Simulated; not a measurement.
**HSiB⁺, doublet: the ladder up to full CI**

Geometry: that of the HSiB, singlet, kept fixed.

| atom | x (Å) | y (Å) | z (Å) |
| --- | --- | --- | --- |
| Si | 0.0000 | 0.0000 | 0.1742 |
| B | 0.0000 | 0.0000 | -1.8643 |
| H | 0.0000 | 0.0000 | 1.6901 |

Basis 6-31G. Only valence electrons are correlated (noble-gas cores frozen), which leaves 7 electrons in 18 orbitals. R marks a restricted (for open shells ROHF) determinant, U an unrestricted one. Active spaces: valence = (7e, 9o) chosen from the atoms' valence shells.

Full CI is exact within this basis and frozen core; it isn't the basis-set limit. The frozen core follows each run's orbitals, which can shift R against U totals by a few meV.

For open shells CISD and CISDTQ are restricted-active-space CI with the open shells as a complete middle space.

* UHF ⟨S²⟩: 1.542
* ⟨S²⟩ of the determinant under UCCSD: 1.837
* T1 diagnostic (RCCSD): 0.0313
* largest doubles amplitude (RCCSD): 0.113
* T1 diagnostic (UCCSD): 0.0696

```tsv
level	E − E(full CI) (kJ/mol)	share of correlation (%)	wall time
RHF	300.7	0.00	–
UHF†	244.6	–	0.36 s
RMP2	119.7	60.19	–
UMP2†	135.9	–	–
CISD	30.1	89.97	0.48 s
RCCSD	12.9	95.72	–
UCCSD*†	25.8	–	–
RCCSD(T)	4.7	98.43	1.2 s
UCCSD(T)*†	-2.8	–	2.9 s
BCCD(T)	4.5	98.49	1.1 s
RCCSDT	0.8	99.72	–
UCCSDT*†	-33.5	–	–
CISDTQ	1.0	99.66	2 s
RCCSDT(Q)	0.2	99.92	2.7 s
UCCSDT(Q)*†	-47.2	–	4.4 s
RCCSDTQ	0.0	99.99	16 s
UCCSDTQ*†	-43.0	–	28 s
CASSCF (valence space)	48.7	83.80	–
NEVPT2 (valence space)	13.7	95.45	2.3 s
MRCISD (valence space)	0.9	99.71	–
MRCISD+Q (valence space)	0.2	99.93	3.3 s
MRCISD+Q(relaxed) (valence space)	-0.3	100.11	4.1 s
```

An asterisk marks runs whose energy the program itself flagged as in doubt. A dagger marks rows that describe another state than the reference (another or a broken symmetry, a higher spin or other natural occupations), so the difference isn't the method's error.

The correlation energy at full CI, counted from RHF, is -3.116 eV. That run took 7 s on 1 thread of Arm Neoverse V2, shared host over 624,320 determinants.

Times hold each run's SCF and search for its determinant on a shared host, so for small cases they say little of a method's own cost; they ran on 1 thread of Arm Neoverse V2.

Unrestricted levels hold only the spin's projection, and here they fall towards a lower state of higher spin.

The full-CI state has the irrep B1 of C2v, in the program's axes (one component, if the state is degenerate).

Natural occupations of full CI about the gap: 1.957 1.947 1.778 0.987 0.115 0.084 0.070 0.026 0.019 0.005; effectively unpaired electrons, Σ n²(2−n)², 1.27.
